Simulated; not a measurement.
**What a trial cell of Y2Se3 relaxes into**

All numbers below come from an electronic-structure code, DFT PBE, scalar-relativistic, plane waves, PAW. Cutoff 420 eV, Γ-centred k mesh, Gaussian smearing, no spin polarisation in the final step.

The start puts Y2Se3 on the tetradymite structure type (R-3m, No. 166), with Y in place of Bi, Se in place of Te, at a guessed volume.

```yaml
crystal:
  lattice:
    - [2.08993, 1.20662, 9.68791]
    - [-2.08993, 1.20662, 9.68791]
    - [0.00000, -2.41325, 9.68791]
  atoms:
    - { symbol: Y, position: [0.40000, 0.40000, 0.40000] }
    - { symbol: Y, position: [0.60000, 0.60000, 0.60000] }
    - { symbol: Se, position: [0.00000, 0.00000, 0.00000] }
    - { symbol: Se, position: [0.20950, 0.20950, 0.20950] }
    - { symbol: Se, position: [0.79050, 0.79050, 0.79050] }
```

Cell and atoms relax at zero pressure; the relaxation can't lower the symmetry of the start. After a coarse first stage the cell is made exact in the group found at 0.06 Å.

The zero of energy is the elements' standard structures at the same level; no fitted shifts are applied.

(1) Describe the relaxed structure.

(2) What are its volume, energy, density and gap?

Results:

(1) It keeps R-3m (No. 166). The result has the tetradymite structure. Conventional cell: a = 4.151 Å, c = 31.068 Å. Y has 3 Se at 2.76 Å and 3 Se at 3.04 Å; Se on Wyckoff site a (1 atom of the primitive cell) is coordinated by 6 Y at 3.04 Å; Se on Wyckoff site c (2 atoms of the primitive cell) is coordinated by 3 Y at 2.76 Å.

Space group R-3m:H (No. 166). a = 4.151 Å, b = 4.151 Å, c = 31.068 Å, α = 90.00°, β = 90.00°, γ = 120.00°
```
atom site symmetry x y z
   Y    6c        3m  0.6667  0.3333  0.7271
  Se    3a       -3m  0.0000  0.0000  0.0000
  Se    6c        3m  0.3333  0.6667  0.8957
```

(2) The volume per atom is 30.9 Å³. The density is 4.5 g/cm³, the energy over the elements is -1.848 eV/atom and the gap on the 12×12×12 mesh is 1.93 eV.

The final run used a 12×12×12 mesh on its 5-atom cell and 0.02 eV smearing. Weakly bound directions are ill-defined at this level, which has no dispersion term. A structure relaxed within its symmetry needn't be a true minimum.

Cost: 3 runs of about 3.5 core-minutes in all, on Arm Neoverse V2 (shared hosts).